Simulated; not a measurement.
**BCCD(T)/cc-pVDZ run of C2H6S2 (SMILES SCCS)**

Aim: the vertical singlet–triplet gap of C2H6S2 at BCCD(T)/cc-pVDZ, from 2 runs. 

The calculation is run with an electronic-structure code.

50 further runs of the same task are left out: 50 set aside as unsound or not needed. Runs told in other sessions of the task aren't counted.

## 1. Starting point

The species is C2H6S2 (10 atoms), meant as a singlet with charge 0. SMILES: `SCCS`. Geometry: relaxed at PBE0-D4/def2-TZVP. This is a higher conformer, about 10 kJ/mol above the lowest found by a separate search.

Bond lengths: S1–C2 1.819 Å, C2–C3 1.514 Å, C3–S4 1.810 Å, S1–H5 1.342 Å, C2–H6 1.092 Å, C2–H7 1.093 Å, C3–H8 1.092 Å, C3–H9 1.092 Å, S4–H10 1.343 Å. Some angles: S1–C2–C3 110.7°, C2–C3–S4 114.4°, S1–C2–H6 108.8°, S1–C2–H7 109.6°, C3–C2–H6 109.2°, C3–C2–H7 110.3°, C2–S1–H5 95.6°, C2–C3–H8 110.2°, C2–C3–H9 110.1°, S4–C3–H8 104.5°.

## 2. A single-point energy at BCCD(T)/cc-pVDZ

in.yaml reads:

```yaml
crystal:
  periodic: [false, false, false]
  atoms:
    - {symbol: S, position_ang: [-1.358380, 0.439560, -1.287320]}
    - {symbol: C, position_ang: [-0.269010, 0.629000, 0.156960]}
    - {symbol: C, position_ang: [0.304070, -0.708350, 0.574850]}
    - {symbol: S, position_ang: [1.193920, -1.583080, -0.735920]}
    - {symbol: H, position_ang: [-2.158550, 1.474230, -0.985360]}
    - {symbol: H, position_ang: [-0.849690, 1.044060, 0.983190]}
    - {symbol: H, position_ang: [0.536230, 1.328480, -0.079790]}
    - {symbol: H, position_ang: [-0.500020, -1.390110, 0.860310]}
    - {symbol: H, position_ang: [0.958460, -0.582070, 1.440130]}
    - {symbol: H, position_ang: [2.142980, -0.651680, -0.927040]}
basis:
  gaussian:
    orbitals: cc-pVDZ
correlation:
  method: bccd_t
  frozen_orbitals: {C: 1, H: 0, S: 5}
accuracy: high
scf:
  omitted_lower_state_checks: [cluster_reference, increment]
```

Launch:

```sh
dft run in.yaml --threads 1 --pin off --max-ram 3480MiB --events-out events.jsonl --progress --plain --runs-dir runs
```

Log, cut to the lines that bear on the results:

```text
Warning: RAYON_NUM_THREADS=1 ignored (pool sized by the plan → 1); use --threads N
Functional definition: HF
  name "HF"
[...]
2294 factors; integrals over basis functions are off by at most 4.0e-9 eV
[...]
mean field -23790.60135334 eV, -874.2884738863 hartree, gradient 3.3e-8 eV, S^2 0.000000; 0 other end points of the search recorded, 0 dependent functions left out
12 core orbitals not correlated: weight in the atoms' cores, before any rotation towards them, 1.000 or more for the frozen orbitals, at most 0.000 for the correlated occupied ones
reference -23790.60135334 eV, -874.2884738863 hartree; 13, 13 occupied and 69, 69 virtual orbitals, 2294 factors
second order -15.22314090 eV of doubles, -0.00000000 eV of singles
cycle   1  -16.28101983 eV  change    -1.1e0 eV  update   8.4e-2
[...]
cycle  20  -16.76419738 eV  change   5.3e-10 eV  update   2.0e-9
perturbative correction -0.51610975 eV, -0.0189666833 hartree
Total energy: -23807.88166046 eV, -874.9235134601 hartree
Checks for a lower state left out: cluster_reference, increment
```

Run time: 31 s. Hardware: 1 thread of Arm Neoverse V1, shared host; peak memory 0.81 GiB.

## 3. The triplet at the same level

job.yaml reads:

```yaml
crystal:
  periodic: [false, false, false]
  atoms:
    - {symbol: S, position_ang: [-1.358380, 0.439560, -1.287320]}
    - {symbol: C, position_ang: [-0.269010, 0.629000, 0.156960]}
    - {symbol: C, position_ang: [0.304070, -0.708350, 0.574850]}
    - {symbol: S, position_ang: [1.193920, -1.583080, -0.735920]}
    - {symbol: H, position_ang: [-2.158550, 1.474230, -0.985360]}
    - {symbol: H, position_ang: [-0.849690, 1.044060, 0.983190]}
    - {symbol: H, position_ang: [0.536230, 1.328480, -0.079790]}
    - {symbol: H, position_ang: [-0.500020, -1.390110, 0.860310]}
    - {symbol: H, position_ang: [0.958460, -0.582070, 1.440130]}
    - {symbol: H, position_ang: [2.142980, -0.651680, -0.927040]}
basis:
  gaussian:
    orbitals: cc-pVDZ
magnetization:
  spin_polarized: true
  initial_magnetization: 2
correlation:
  method: bccd_t
  frozen_orbitals: {C: 1, H: 0, S: 5}
accuracy: high
scf:
  omitted_lower_state_checks: [cluster_reference, increment]
```

Launch:

```sh
dft run job.yaml --threads 1 --pin off --max-ram 3480MiB --events-out events.jsonl --progress --plain --runs-dir runs
```

Log, cut to the lines that bear on the results:

```text
Warning: RAYON_NUM_THREADS=1 ignored (pool sized by the plan → 1); use --threads N
[... 2 set-up lines as earlier in the session ...]
[...]
2294 factors; integrals over basis functions are off by at most 4.0e-9 eV
[...]
mean field -23785.28721366 eV, -874.0931828553 hartree, gradient 2.7e-8 eV, S^2 2.021804; 8 other end points of the search recorded, 0 dependent functions left out
12 core orbitals not correlated: weight in the atoms' cores, before any rotation towards them, 1.000 or more for the frozen orbitals, at most 0.000 for the correlated occupied ones
reference -23785.28721366 eV, -874.0931828553 hartree; 14, 12 occupied and 68, 70 virtual orbitals, 2294 factors
second order -14.84149483 eV of doubles, -0.00000000 eV of singles
cycle   1  -15.94309748 eV  change    -1.1e0 eV  update   9.4e-2
[...]
cycle  36  -16.47562924 eV  change    1.6e-9 eV  update   2.6e-9
perturbative correction -0.54130033 eV, -0.0198924202 hartree
Total energy: -23802.30414323 eV, -874.7185434826 hartree
Checks for a lower state left out: cluster_reference, increment
```

Run time: 2.6 min. Hardware: 1 thread of Arm Neoverse V1, shared host; peak memory 1.6 GiB.

## 4. Outcome

Level: BCCD(T)/cc-pVDZ, 12 core orbitals frozen.

| quantity | value |
| --- | --- |
| singlet: total energy | -874.92351 Eh |
| singlet: correlation energy (12 core orbitals frozen) | -635.0 mEh |
| singlet: (T) correction | -18.97 mEh |
| triplet: total energy | -874.71854 Eh |
| triplet: correlation energy (12 core orbitals frozen) | -625.4 mEh |
| triplet: (T) correction | -19.89 mEh |
| triplet: ⟨S²⟩ of the reference determinant | 2.022 |
| vertical energy of the triplet above the singlet | 5.578 eV |

In words: At this shape the triplet lies 5.58 eV (538 kJ/mol) above the singlet. The triples (singlet) make up 3.0 % of the correlation energy. The triples (triplet) make up 3.2 % of the correlation energy.
